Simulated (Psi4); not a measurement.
# C4H5F (SMILES C=CC(=C)F), step by step, part 2 of 3

Psi4 1.11. Earlier steps stand in the parts before.

## 3. A geometry optimisation at PBE0-D4/def2-TZVP (density fitting) (run 2)

File run.py:

```python
import psi4

psi4.set_memory('4400 MB')
psi4.set_num_threads(2)
psi4.set_output_file('run.log', False)

geom = psi4.geometry("""
0 1
C     -1.484570    -0.644305    -0.906099
C     -0.657838    -0.338316     0.116530
C      0.629311     0.327787    -0.047048
C      1.489232     0.654320     0.940711
F      0.944778     0.629304    -1.327506
H     -2.445637    -1.149401    -0.730848
H     -1.214610    -0.395885    -1.943485
H     -0.929473    -0.589232     1.154872
H      2.438784     1.158551     0.716029
H      1.241358     0.415373     1.982959
symmetry c1
""")

psi4.set_options({
    'scf_type': 'df',
    'geom_maxiter': 50,
    'max_force_g_convergence': 0.0002,
})

E, wfn = psi4.optimize('pbe0-d4/def2-TZVP', molecule=geom, return_wfn=True)
print(f'total energy {E:.8f} hartree = {E * 27.211386:.5f} eV')
print(geom.to_string(dtype='xyz', units='Angstrom'))
```

The run is started by

```sh
$ python run.py
```

run.log:

```text
WARNING  [psi4.optking:38] Some dependencies such as QCElemental have not yet finished migration to pydantic v2. If issues are encountered please downgrade pydantic or upgrade QCElemental as appropriate
    			-----------------------------------------

    			 OPTKING 3.0: for geometry optimizations

    			        with contributions from

    			-----------------------------------------

		 -- Optimization Parameters --
	GEOM_MAXITER                   =              50
	ALG_GEOM_MAXITER               =              50
	PRINT                          =               1
	OPT_TYPE                       =             MIN
	STEP_TYPE                      =             RFO
	PROGRAM                        =            PSI4
	STEEPEST_DESCENT_TYPE          =         OVERLAP
	CONJUGATE_GRADIENT_TYPE        =        FLETCHER
	OPT_COORDINATES                =        INTERNAL
	RFO_FOLLOW_ROOT                =           False
	RFO_ROOT                       =               0
	ACCEPT_SYMMETRY_BREAKING       =           False
	DYNAMIC_LVL                    =               0
	DYNAMIC_LVL_MAX                =               0
	IRC_STEP_SIZE                  =             0.2
	IRC_DIRECTION                  =         FORWARD
	IRC_POINTS                     =              20
	IRC_MODE                       =          NORMAL
	IRC_CONVERGENCE                =            -0.7
	INTRAFRAG_STEP_LIMIT           =             0.5
	INTRAFRAG_STEP_LIMIT_MIN       =           0.001
	INTRAFRAG_STEP_LIMIT_MAX       =             1.0
	INTERFRAG_STEP_LIMIT           =             0.5
	INTERFRAG_STEP_LIMIT_MIN       =           0.001
	INTERFRAG_STEP_LIMIT_MAX       =             1.0
	ENSURE_BT_CONVERGENCE          =           False
	SIMPLE_STEP_SCALING            =           False
	CONSECUTIVE_BACKSTEPS          =               0
	RFO_NORMALIZATION_MAX          =             100
	RSRFO_ALPHA_MAX                =     100000000.0
	PRINT_TRAJECTORY_XYZ_FILE      =           False
	WRITE_TRAJECTORY               =           False
	FROZEN_DISTANCE                =
	FROZEN_BEND                    =
gradient() will perform analytic gradient computation.

   => Loading Basis Set <=

    Name: DEF2-TZVP
    Role: ORBITAL
    Keyword: BASIS

   => PBE0-D4(BJ,EEQ)ATM: Empirical Dispersion <=

        a1 =       0.400856
        a2 =       5.029288
       alp =      16.000000
        s6 =       1.000000
        s8 =       1.200655
        s9 =       1.000000
        ga =       3.000000
        gc =       2.000000
        wf =       6.000000

         ---------------------------------------------------------
                                   SCF
                              RKS Reference
                        2 Threads,   4196 MiB Core
         ---------------------------------------------------------

  ==> Geometry <==

    Molecular point group: c1
    Full point group: C1

    Geometry (in Angstrom), charge = 0, multiplicity = 1:

       Center              X                  Y                   Z               Mass
    ------------   -----------------  -----------------  -----------------  -----------------
         C           -1.717034914549    -0.802342382774    -0.589838713421    12.000000000000
         C           -0.890302914549    -0.496353382774     0.432790286579    12.000000000000
         C            0.396846085451     0.169749617226     0.269212286579    12.000000000000
[... 6 lines of this table left out ...]
         H            1.008893085451     0.257335617226     2.299219286579     1.007825032230

  Running in c1 symmetry.

  Rotational constants: A =      0.32997  B =      0.14061  C =      0.09859 [cm^-1]
  Rotational constants: A =   9892.21968  B =   4215.24094  C =   2955.74820 [MHz]
  Nuclear repulsion =  158.559448929890664

  Charge       = 0
  Multiplicity = 1
  Electrons    = 38
  Nalpha       = 19
  Nbeta        = 19

  ==> Algorithm <==

  SCF Algorithm Type is DF.
  DIIS enabled.
  MOM disabled.
  Fractional occupation disabled.
  Guess Type is SAD.
  Energy threshold   = 1.00e-08
  Density threshold  = 1.00e-08
  Integral threshold = 1.00e-12

  ==> Primary Basis <==

  Basis Set: DEF2-TZVP
    Blend: DEF2-TZVP
    Number of shells: 75
    Number of basis functions: 185
    Number of Cartesian functions: 210
    Spherical Harmonics?: true
    Max angular momentum: 3

  ==> DFT Potential <==

   => LibXC <=

    Version 7.1.2

   => Composite Functional: PBE0-D4BJEEQATM <=

    PBE0-d4bjeeqatm Hyb-GGA Exchange-Correlation Functional

    Deriv               =              1
    GGA                 =           TRUE
    Meta                =          FALSE

    Exchange Hybrid     =           TRUE
    MP2 Hybrid          =          FALSE

   => Exchange Functionals <=

    0.7500   Perdew, Burke & Ernzerhof

   => Exact (HF) Exchange <=

    0.2500               HF

   => Correlation Functionals <=

    1.0000   Perdew, Burke & Ernzerhof

   => LibXC Density Thresholds  <==

    XC_HYB_GGA_XC_PBEH:  1.00E-15

   => Molecular Quadrature <=

    Radial Scheme          =       TREUTLER
    Pruning Scheme         =           NONE
    Nuclear Scheme         =       TREUTLER

    Blocking Scheme        =         OCTREE
    BS radius alpha        =              1
    Pruning alpha          =              1
    Radial Points          =             75
    Spherical Points       =            302
    Total Points           =         215380
    Total Blocks           =           1657
    Max Points             =            256
    Max Functions          =            181
    Weights Tolerance      =       1.00E-15

   => Loading Basis Set <=

    Name: (DEF2-TZVP AUX)
    Role: JKFIT
    Keyword: DF_BASIS_SCF

[... 53 lines left out ...]
	                                 ==> Convergence Check <==
[... 1 line left out ...]
	Measures of convergence in internal coordinates in au.
[... 4 lines left out ...]
	   Step    Total Energy     Delta E     Max Force     RMS Force      Max Disp      RMS Disp   ~
[... 1 line left out ...]
	  Convergence Criteria              o    2.00e-04 *             o             o             o~
[... 51 lines left out ...]
	                                 ==> Convergence Check <==
[... 1 line left out ...]
	Measures of convergence in internal coordinates in au.
[... 4 lines left out ...]
	   Step    Total Energy     Delta E     Max Force     RMS Force      Max Disp      RMS Disp
[... 1 line left out ...]
	  Convergence Criteria              o    2.00e-04 *             o             o             o
[... 147 lines left out ...]
    Weights Tolerance      =       1.00E-15
[... 62 lines left out ...]
	                                 ==> Convergence Check <==
[... 1 line left out ...]
	Measures of convergence in internal coordinates in au.
[... 4 lines left out ...]
	   Step    Total Energy     Delta E     Max Force     RMS Force      Max Disp      RMS Disp
[... 1 line left out ...]
	  Convergence Criteria              o    2.00e-04 *             o             o             o
[... 147 lines left out ...]
    Weights Tolerance      =       1.00E-15
[... 62 lines left out ...]
                           Total Energy        Delta E     RMS |[F,P]|
[... 1 line left out ...]
   @DF-RKS iter   0:  -255.04906222326360   -2.55049e+02   2.32283e-05
   @DF-RKS iter   1:  -255.04896550494959    9.67183e-05   2.68305e-06 DIIS
   @DF-RKS iter   2:  -255.04896549111353    1.38361e-08   3.21848e-06 DIIS
   @DF-RKS iter   3:  -255.04896563756944   -1.46456e-07   6.60692e-07 DIIS
   @DF-RKS iter   4:  -255.04896564333694   -5.76750e-09   2.82471e-07 DIIS
   @DF-RKS iter   5:  -255.04896564469999   -1.36305e-09   8.23158e-08 DIIS
   @DF-RKS iter   6:  -255.04896564480430   -1.04308e-10   3.22907e-08 DIIS
   @DF-RKS iter   7:  -255.04896564482107   -1.67688e-11   7.69944e-09 DIIS
  Energy and wave function converged.
[... 28 lines left out ...]
    Final Occupation by Irrep:
[... 5 lines left out ...]
  @DF-RKS Final Energy:  -255.04896564482107
[... 3 lines left out ...]
    Nuclear Repulsion Energy =            160.3623817134235594
    One-Electron Energy =                -665.1038589204797518
    Two-Electron Energy =                 275.2885453025838274
    DFT Exchange-Correlation Energy =     -25.5908333716612262
    Empirical Dispersion Energy =          -0.0052003686874815
    VV10 Nonlocal Energy =                  0.0000000000000000
    Total Energy =                       -255.0489656448210383
[... 1 line left out ...]
Computation Completed

Properties will be evaluated at   0.000000,   0.000000,   0.000000 [a0]

 [ 0.00006293 -0.00004584 -0.00003368]
 [-0.00018640  0.00017370  0.00019176]
 [ 0.00009171  0.00002622  0.00005247]
[... 126 lines of this table left out ...]
	   0.004316   0.008

	        --- Internal Coordinate Step in ANG or DEG, aJ/ANG or AJ/DEG ---
	-------------------------------------------------------------------------------
	           Coordinate      Previous         Force          Change          New
	           ----------      --------        ------          ------        ------
	               R(1,2)       1.32997       -0.00022       -0.00011       1.32986
	               R(1,6)       1.08244        0.00032        0.00010       1.08254
	               R(1,7)       1.08298        0.00020        0.00009       1.08307
[... 29 lines of this table left out ...]
	           D(7,1,2,8)    -180.01374        0.00000        0.01025    -180.00349
	-------------------------------------------------------------------------------

	                                 ==> Convergence Check <==

	Measures of convergence in internal coordinates in au.

	Criteria marked as inactive (o), active & met (*), and active & unmet ( ).

	----------------------------------------------------------------------------------------------
	   Step    Total Energy     Delta E     Max Force     RMS Force      Max Disp      RMS Disp
	----------------------------------------------------------------------------------------------
	  Convergence Criteria              o    2.00e-04 *             o             o             o
	----------------------------------------------------------------------------------------------
	     4    -255.04896564   -9.64e-07 o    1.02e-04 *    4.33e-05 o    2.46e-03 o    8.08e-04 o  ~
	----------------------------------------------------------------------------------------------

Next Geometry in Ang
	Fragment 1 (Ang)

	    C  -1.6996691166  -0.7946792124  -0.5804908547
	    C  -0.8840618186  -0.4930250297   0.4256496205
	    C   0.3943431560   0.1695057135   0.2681907818
[... 6 lines of this table left out ...]
	    H   0.9888191604   0.2514723803   2.2656718796

    Final optimized geometry and variables:
    Molecular point group: c1
    Full point group: C1

    Geometry (in Angstrom), charge = 0, multiplicity = 1:

    C           -1.699678736417    -0.794813826493    -0.580626544337
    C           -0.884372914627    -0.492960109872     0.425848980106
    C            0.393591125745     0.170286543188     0.268747810249
[... 147 lines of this table left out ...]
	  -0.001791  -0.000426  -0.000865   0.002213   0.014850

	         Geometry (au)                                       Gradient (au)
  -3.2119273131  -1.5019804528  -1.0972251500		  -0.0000782438  -0.0000637524  -0.0000647169
  -1.6712226014  -0.9315595984   0.8047379432		   0.0000629253  -0.0000458377  -0.0000336770
   0.7437794331   0.3217949295   0.5078597582		  -0.0001863995   0.0001736955   0.0001917628
[... 6 lines of this table left out ...]
   1.8700866916   0.4748446613   4.2817396304		   0.0000108078  -0.0000505646  -0.0000267561

	Current energy:      -255.0489656448
	Energy change for the previous step:
		Actual       :        -0.0000009639
		Projected    :        -0.0000013005

	        --- Internal Coordinate Step in ANG or DEG, aJ/ANG or AJ/DEG ---
	-------------------------------------------------------------------------------
	           Coordinate      Previous         Force          Change          New
	           ----------      --------        ------          ------        ------
	               R(1,2)       1.32997       -0.00022       -0.00011       1.32986
	               R(1,6)       1.08244        0.00032        0.00010       1.08254
	               R(1,7)       1.08298        0.00020        0.00009       1.08307
[... 29 lines of this table left out ...]
	           D(7,1,2,8)    -180.01374        0.00000        0.01025    -180.00349
	-------------------------------------------------------------------------------

	                            ===> Fragment 1 <==

	 Z (Atomic Numbers)          Masses                          Geom
	       6.000000            12.000000         -3.21190913 -1.50172607 -1.09696873
	       6.000000            12.000000         -1.67063472 -0.93168228  0.80436121
	       6.000000            12.000000          0.74520056  0.32031938  0.50680713
[... 6 lines of this table left out ...]
	       1.000000             1.007825          1.86859740  0.47521393  4.28149934

	 - Coordinate -           - BOHR/RAD -       - ANG/DEG -
	 R(1,2)           =         2.513072           1.329861
	 R(1,6)           =         2.045712           1.082544
	 R(1,7)           =         2.046704           1.083069
[... 29 lines of this table left out ...]
	 D(7,1,2,8)       =        -3.141653        -180.003486

	                                 ==> Convergence Check <==

	Measures of convergence in internal coordinates in au.

	Criteria marked as inactive (o), active & met (*), and active & unmet ( ).

	----------------------------------------------------------------------------------------------
	   Step    Total Energy     Delta E     Max Force     RMS Force      Max Disp      RMS Disp
	----------------------------------------------------------------------------------------------
	  Convergence Criteria              o    2.00e-04 *             o             o             o
	----------------------------------------------------------------------------------------------
	     4    -255.04896564   -9.64e-07 o    1.02e-04 *    4.33e-05 o    2.46e-03 o    8.08e-04 o  ~
	----------------------------------------------------------------------------------------------

	                      ===> Final Convergence Report <===

	----------------------------------------------------------------------------
	|   Required Criteria    |  One or More Criteria  |   Alternate Criteria   |
	----------------------------------------------------------------------------
	| [x]     max_force      |                        |                        |
	----------------------------------------------------------------------------

	Fragment 1 (Ang)

	    C  -1.6996691166  -0.7946792124  -0.5804908547
	    C  -0.8840618186  -0.4930250297   0.4256496205
	    C   0.3943431560   0.1695057135   0.2681907818
[... 6 lines of this table left out ...]
	    H   0.9888191604   0.2514723803   2.2656718796

	==> Optimization Summary <==

	Measures of convergence in internal coordinates in au. (Any backward steps not shown.)

	---------------------------------------------------------------------------------------------------------------  ~

	 Step         Total Energy             Delta E       MAX Force       RMS Force        MAX Disp        RMS Disp   ~

	---------------------------------------------------------------------------------------------------------------  ~

	     1    -255.046818349048   -255.046818349048      0.02548674      0.00787534      0.04589384      0.01805354  ~
	     2    -255.048937220953     -0.002118871905      0.00304604      0.00088338      0.00561998      0.00238674  ~
	     3    -255.048964680919     -0.000027459966      0.00039208      0.00013069      0.00387873      0.00130185  ~
	     4    -255.048965644821     -0.000000963902      0.00010204      0.00004327      0.00245746      0.00080802  ~
	----------------------------------------------------------------------------------------------------------------
```

The script printed:

```text
Optimizer: Optimization complete!
total energy -255.04896564 hartree = -6940.23585 eV
10
0 1 C4FH5
C                    -1.699678736417    -0.794813826493    -0.580626544337
C                    -0.884372914627    -0.492960109872     0.425848980106
C                     0.393591125745     0.170286543188     0.268747810249
C                     1.238569590743     0.489827486311     1.241746322105
F                     0.711205782184     0.467891961844    -1.001443816347
H                    -2.644763095868    -1.291582744512    -0.402529068241
H                    -1.443015937746    -0.552822729264    -1.604543389362
H                    -1.150069413072    -0.739136209577     1.448576366353
H                     2.175378438367     0.985521771552     1.028523675689
H                     0.989607259194     0.251276973382     2.265799034411
```

Wall time 45 s (2 threads of AMD EPYC 7R43 (Zen 3), shared host); peak memory 1.4 GiB.

Step by step:

| step | energy from the first frame kept (eV) | largest force (eV/Å) |
| --- | --- | --- |
| 0 | 0.0000 | 0.7606 |
| 1 | -0.0577 | 0.1000 |
| 2 | -0.0584 | 0.0337 |
| 3 | -0.0584 | 0.0164 |

After the run. Bond lengths: C1–C2 1.330 Å, C2–C3 1.448 Å, C3–C4 1.328 Å, C3–F5 1.343 Å, C1–H6 1.082 Å, C1–H7 1.083 Å, C2–H8 1.085 Å, C4–H9 1.081 Å, C4–H10 1.081 Å. Some angles: C1–C2–C3 124.2°, C2–C3–C4 126.3°, C2–C3–F5 114.4°, C4–C3–F5 119.3°, C1–C2–H8 120.8°, C3–C2–H8 115.0°, C2–C1–H6 121.0°, C2–C1–H7 121.3°, C3–C4–H9 121.2°, C3–C4–H10 119.7°.

Runs 3 to 9 aren't shown in full; the table further down has their settings and results.

## 4. A single-point energy at MP2/def2-QZVPP (density fitting, density fitting for correlation) (run 10)

File c4h5f.py:

```python
import psi4

psi4.set_memory('4400 MB')
psi4.set_num_threads(2)
psi4.core.set_output_file('c4h5f.out', False)

mol = psi4.geometry("""
0 1
C     -2.77263263    -1.20333224    -1.69487079
C     -1.23192758    -0.63291274     0.20709320
C      1.18307438     0.62044244    -0.08978467
C      2.77985327     1.22428742     1.74891507
F      1.78327974     1.18283438    -2.49009967
H     -4.55858255    -2.14208960    -1.35831435
H     -2.28760985    -0.74603553    -3.62979350
H     -1.73402025    -1.09811796     2.13976713
H      4.55016382     2.16101332     1.34598200
H      2.30938138     0.77349136     3.68409478
units bohr
symmetry c1
""")

psi4.set_options({
    'basis': 'def2-QZVPP',
    'reference': 'rhf',
    'scf_type': 'df',
    'num_frozen_docc': 5,
})

E = psi4.energy("mp2", molecule=mol)
print('E =', round(E, 9))
for k, v in sorted(psi4.core.scalar_variables().items()):
    print(f'{k:45s} {v:18.10f}')
```

The run is started by

```sh
$ python c4h5f.py
```

c4h5f.out, shortened:

```text
[...]
  Running in c1 symmetry.
[...]
  Nuclear repulsion =  160.362371971847097
[...]
  Multiplicity = 1
[...]
  Nalpha       = 19
  Nbeta        = 19
[...]
    Number of basis functions: 435
[...]
   @DF-RHF iter   1:  -253.76244601221572   -8.12947e-01   1.10270e-03 ADIIS/DIIS
[...]
   @DF-RHF iter  12:  -253.89161722996317   -5.28075e-11   4.12125e-09 DIIS
[...]
    Orbital Energies [Eh]
    ---------------------
    Doubly Occupied:
       1A    -26.303476     2A    -11.329908     3A    -11.249705
       4A    -11.241650     5A    -11.231424     6A     -1.626846
       7A     -1.103181     8A     -1.022949     9A     -0.856651
      10A     -0.792297    11A     -0.720672    12A     -0.693373
      13A     -0.677539    14A     -0.626589    15A     -0.584277
      16A     -0.568528    17A     -0.526531    18A     -0.447439
      19A     -0.337636
[...]
  @DF-RHF Final Energy:  -253.89161722996317
   => Energetics <=
    Nuclear Repulsion Energy =            160.3623719718470966
    One-Electron Energy =                -664.6266381674136028
    Two-Electron Energy =                 250.3726489656033323
    Total Energy =                       -253.8916172299631739
[...]
```

On the terminal:

```text
E = -254.842497351
CURRENT CORRELATION ENERGY                         -0.9508801208
CURRENT ENERGY                                   -254.8424973508
CURRENT REFERENCE ENERGY                         -253.8916172300
CUSTOM SCS-MP2 CORRELATION ENERGY                  -0.9470026274
CUSTOM SCS-MP2 TOTAL ENERGY                      -254.8386198574
DD SOLVATION ENERGY                                 0.0000000000
HF KINETIC ENERGY                                 253.6808730007
HF POTENTIAL ENERGY                              -507.5724902307
HF TOTAL ENERGY                                  -253.8916172300
HF VIRIAL RATIO                                     2.0008307454
MP2 CORRELATION ENERGY                             -0.9508801208
MP2 DOUBLES ENERGY                                 -0.9508801208
MP2 OPPOSITE-SPIN CORRELATION ENERGY               -0.7269722160
MP2 SAME-SPIN CORRELATION ENERGY                   -0.2239079048
MP2 SINGLES ENERGY                                 -0.0000000000
MP2 TOTAL ENERGY                                 -254.8424973508
NUCLEAR REPULSION ENERGY                          160.3623719718
ONE-ELECTRON ENERGY                              -664.6266381674
PCM POLARIZATION ENERGY                             0.0000000000
PE ENERGY                                           0.0000000000
SCF ITERATION ENERGY                             -253.8916172300
SCF ITERATIONS                                     12.0000000000
SCF TOTAL ENERGY                                 -253.8916172300
SCS-MP2 CORRELATION ENERGY                         -0.9470026274
SCS-MP2 TOTAL ENERGY                             -254.8386198574
TWO-ELECTRON ENERGY                               250.3726489656
```

Run time: 14 s. Hardware: 2 threads of AMD EPYC 7R43 (Zen 3), shared host; peak memory 1.8 GiB.

(Part 2 of 3 ends here.)
